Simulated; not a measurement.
Born–Oppenheimer molecular dynamics of BClH₄O (7 atoms, charge 0, multiplicity 1). It starts at the highest image of a converged band. Of that band: The profile has 2 maxima (images 1, 6) with wells between them (image 3): this band takes more than one step, which may be the mechanism or a detour left from its start path. A vibrational analysis at the climbing image gives one clearly imaginary mode, 700i cm⁻¹: a first-order saddle point.

All numbers below come from RKS r2SCAN-D4/def2-SVP.

```json
{
  "ensemble": "NVE (velocity Verlet)",
  "time step": "0.5 fs",
  "steps asked": "200",
  "starting velocities drawn for": "300 K",
  "seed": "9748"
}
```

Frames 1 fs apart, positions in Å, forces in eV/Å.

Velocities at 60 fs (Å/ps):

```
B 2.35 5.32 -7.06
Cl -0.73 -3.03 2.70
H 14.74 -44.26 -2.26
O -1.85 -3.66 3.46
H 33.23 6.90 -6.57
H -24.60 79.87 -17.82
H 6.51 65.17 -47.53
```

```xyz
7
Properties=species:S:1:pos:R:3:forces:R:3 time_fs=60 energy_less_start_eV=-0.807 T=1550
B -0.034 0.103 0.288 -1.69 -1.53 0.71
Cl -0.042 -0.093 2.169 0.56 0.64 -1.61
H 0.911 0.308 -0.431 0.11 -0.02 0.45
O -1.288 -0.202 -0.237 1.23 2.15 1.23
H -1.837 0.277 0.444 -0.22 -1.23 -0.78
H -0.307 3.735 -0.528 -0.45 0.63 -0.88
H -0.614 4.159 -1.126 0.45 -0.64 0.89
7
Properties=species:S:1:pos:R:3:forces:R:3 time_fs=61 energy_less_start_eV=-0.771 T=1494
B -0.032 0.108 0.281 -1.59 -1.82 0.80
Cl -0.043 -0.096 2.171 0.56 0.71 -1.70
H 0.927 0.264 -0.431 0.08 0.07 0.42
O -1.290 -0.205 -0.234 1.94 1.76 0.48
H -1.805 0.278 0.434 -1.00 -0.72 -0.02
H -0.334 3.818 -0.550 -0.33 0.50 -0.76
H -0.606 4.221 -1.170 0.33 -0.50 0.76
7
Properties=species:S:1:pos:R:3:forces:R:3 time_fs=62 energy_less_start_eV=-0.731 T=1431
B -0.032 0.111 0.276 -1.40 -2.05 0.90
Cl -0.043 -0.098 2.173 0.55 0.76 -1.75
H 0.943 0.220 -0.427 0.00 0.16 0.41
O -1.290 -0.207 -0.229 2.59 1.27 -0.38
H -1.784 0.273 0.425 -1.75 -0.13 0.81
H -0.364 3.905 -0.579 -0.07 0.13 -0.20
H -0.594 4.278 -1.206 0.07 -0.13 0.20
7
Properties=species:S:1:pos:R:3:forces:R:3 time_fs=63 energy_less_start_eV=-0.697 T=1380
B -0.033 0.112 0.270 -1.16 -2.20 1.02
Cl -0.044 -0.101 2.175 0.54 0.80 -1.77
H 0.959 0.178 -0.419 -0.11 0.23 0.40
O -1.289 -0.208 -0.226 2.78 1.06 -0.84
H -1.778 0.266 0.423 -2.05 0.12 1.18
H -0.394 3.994 -0.609 0.17 -0.29 0.55
H -0.582 4.335 -1.240 -0.17 0.28 -0.55
7
Properties=species:S:1:pos:R:3:forces:R:3 time_fs=64 energy_less_start_eV=-0.715 T=1407
B -0.035 0.111 0.266 -0.92 -2.28 1.19
Cl -0.044 -0.103 2.176 0.52 0.82 -1.76
H 0.973 0.138 -0.408 -0.22 0.29 0.38
O -1.286 -0.209 -0.222 2.28 1.34 -0.59
H -1.792 0.260 0.431 -1.66 -0.17 0.78
H -0.423 4.080 -0.635 0.21 -0.43 0.90
H -0.571 4.393 -1.280 -0.21 0.43 -0.90
7
Properties=species:S:1:pos:R:3:forces:R:3 time_fs=65 energy_less_start_eV=-0.769 T=1489
B -0.038 0.108 0.263 -0.67 -2.28 1.39
Cl -0.044 -0.105 2.177 0.51 0.84 -1.72
H 0.986 0.101 -0.393 -0.32 0.34 0.33
O -1.282 -0.209 -0.219 1.30 1.86 0.04
H -1.821 0.253 0.447 -0.81 -0.75 -0.06
H -0.450 4.162 -0.653 0.08 -0.20 0.47
H -0.562 4.456 -1.327 -0.08 0.19 -0.47
7
Properties=species:S:1:pos:R:3:forces:R:3 time_fs=66 energy_less_start_eV=-0.798 T=1534
B -0.042 0.104 0.261 -0.42 -2.22 1.65
Cl -0.044 -0.107 2.177 0.49 0.84 -1.66
H 0.996 0.067 -0.374 -0.38 0.38 0.26
O -1.276 -0.207 -0.216 0.25 2.22 0.56
H -1.859 0.238 0.463 0.06 -1.21 -0.82
H -0.476 4.243 -0.666 -0.04 0.14 -0.35
H -0.554 4.521 -1.379 0.04 -0.15 0.36
7
Properties=species:S:1:pos:R:3:forces:R:3 time_fs=67 energy_less_start_eV=-0.807 T=1550
B -0.046 0.097 0.260 -0.15 -2.12 1.95
Cl -0.044 -0.109 2.176 0.46 0.83 -1.59
H 1.002 0.036 -0.353 -0.40 0.41 0.16
O -1.271 -0.204 -0.213 -0.61 2.27 0.70
H -1.896 0.211 0.470 0.69 -1.38 -1.22
H -0.503 4.324 -0.683 -0.05 0.35 -0.97
H -0.545 4.584 -1.428 0.05 -0.35 0.98
7
Properties=species:S:1:pos:R:3:forces:R:3 time_fs=68 energy_less_start_eV=-0.851 T=1619
B -0.050 0.088 0.262 0.12 -1.99 2.26
Cl -0.043 -0.110 2.176 0.44 0.80 -1.51
H 1.004 0.010 -0.331 -0.35 0.42 0.03
O -1.266 -0.200 -0.209 -1.15 2.03 0.44
H -1.926 0.172 0.467 0.95 -1.26 -1.22
H -0.529 4.409 -0.708 -0.01 0.35 -1.11
H -0.536 4.644 -1.467 0.01 -0.35 1.11
7
Properties=species:S:1:pos:R:3:forces:R:3 time_fs=69 energy_less_start_eV=-0.940 T=1755
B -0.053 0.078 0.265 0.35 -1.83 2.56
Cl -0.043 -0.112 2.174 0.41 0.76 -1.42
H 1.003 -0.012 -0.308 -0.26 0.43 -0.11
O -1.262 -0.195 -0.205 -1.30 1.58 -0.18
H -1.948 0.121 0.452 0.80 -0.94 -0.85
H -0.557 4.497 -0.744 0.03 0.19 -0.70
H -0.527 4.700 -1.496 -0.03 -0.20 0.70
7
Properties=species:S:1:pos:R:3:forces:R:3 time_fs=70 energy_less_start_eV=-1.022 T=1881
B -0.057 0.066 0.270 0.52 -1.67 2.81
Cl -0.042 -0.113 2.173 0.39 0.71 -1.32
H 0.999 -0.031 -0.286 -0.14 0.43 -0.25
O -1.259 -0.189 -0.201 -1.01 1.04 -1.09
H -1.962 0.061 0.428 0.24 -0.52 -0.16
H -0.583 4.587 -0.786 -0.01 -0.02 0.12
H -0.518 4.755 -1.519 0.01 0.02 -0.12
7
Properties=species:S:1:pos:R:3:forces:R:3 time_fs=71 energy_less_start_eV=-1.062 T=1944
B -0.060 0.052 0.278 0.63 -1.50 3.00
Cl -0.042 -0.113 2.171 0.36 0.64 -1.20
H 0.995 -0.045 -0.267 -0.01 0.43 -0.37
O -1.256 -0.182 -0.198 -0.48 0.61 -2.01
H -1.974 -0.004 0.404 -0.49 -0.18 0.59
H -0.610 4.677 -0.828 -0.12 -0.16 0.87
H -0.509 4.810 -1.543 0.12 0.16 -0.87
```

Of the whole run (100 fs, mean temperature of the second half 1867 K): The conserved energy stayed within 0.23 meV per atom of its start (net change -0.087 meV per atom), so the integration is sound. The kinetic energy rose, since the run started high on the potential surface and went downhill. It ends in pieces (BClH2O + H2), so much of that is their flight and rotation, not heat. A run of 0.1 ps of so small a system gives no equilibrium averages. The orbitals stay closed-shell, which can raise the energy where a bond breaks towards radicals; this wasn't checked here.

Run time: 4.5 min on 2 threads of Arm Neoverse V1, with other jobs on the host, peak memory 0.12 GiB.
